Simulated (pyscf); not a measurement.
# Four-centre exchange: F–Si(F)(F)–Si(F)(F)–F + F–CH₂–F -> F–CH₂–Si(F)(F)–F + F–Si(F)(F)–F

Gas phase, singlet surface, charge 0. Bonds broken: Si2–Si5, C10–F11. Bonds formed: Si2–C10, Si5–F11. Optimised with ωB97X-D3(BJ)/def2-SVP in PySCF.

Transition state (Å):

```xyz
13

F     -0.3907    -1.6672     1.1722
Si    -1.4377    -0.5823     0.5682
F     -2.6135    -1.3384    -0.2149
F     -2.1608    -0.0232     1.9266
Si    -0.3372     0.9176    -0.9123
F     -0.9618     1.5012    -2.2805
F      1.2792     1.0754    -0.7678
F     -0.2829    -0.6957    -1.4529
F      1.2314     2.0797     1.7037
C      0.3528     1.1869     1.8167
F     -0.6870     2.3003    -0.0031
H     -0.6278     1.4778     2.2088
H      0.7205     0.1511     1.7735
```

One imaginary mode, 274i cm⁻¹; descent along it reached the two sides named, in the forms told below.

```
bond     change  reactant side (Å)  saddle  product side
-------  ------  -----------------  ------  ------------
Si2–Si5  breaks              2.303   2.378           3.7
C10–F11  breaks              1.380   2.373           3.0
Si2–C10   forms                3.6     2.8         1.873
Si5–F11   forms                2.8   1.691         1.594
```

Electronic energies relative to the separated reactants (kJ/mol):

```tsv
level	barrier	reaction energy	reverse barrier
ωB97X-D3(BJ)/def2-TZVP	274.1	-184.3	458.4
PBE/def2-TZVP	239.5	-177.9	417.3
r²SCAN/def2-TZVP	233.9	-201.3	435.2
B3LYP-D3(BJ)/def2-TZVP	257.8	-194.2	452.1
PBE0-D3(BJ)/def2-TZVP	262.9	-187.9	450.9
M06-2X/def2-TZVP	268.5	-212.9	481.4
ωB97M-D3(BJ)/def2-TZVP	262.3	-206.6	468.8
HF/def2-TZVP	361.1	-211.7	572.8
```

With ωB97M-D3(BJ)/def2-TZVP energies and thermal terms (ideal gas, 1 atm, RRHO with modes under 100 cm⁻¹ raised to 100, one conformer, R ln 2 for rigid chiral ones), in kJ/mol:

```tsv
T (K)	ΔH‡	ΔG‡	ΔH	ΔG
298	257.3	305.6	-210.2	-210.0
600	262.4	352.5	-209.6	-210.0
900	266.6	396.6	-208.9	-210.4
1200	270.0	439.5	-208.4	-211.0
```

On the reactant side the descent ends in a complex (not fully relaxed), 17.7 kJ/mol under the separated species and 291.8 kJ/mol under the saddle at ωB97X-D3(BJ)/def2-TZVP. From the product side, •H₂C–F + F–Si•(F)–F + F–Si(F)(F)–F lies, by one bond made or cut, 69.7 kJ/mol under this saddle at ωB97M-D3(BJ). This is the saddle that the search found; another between the same sides may lie lower.
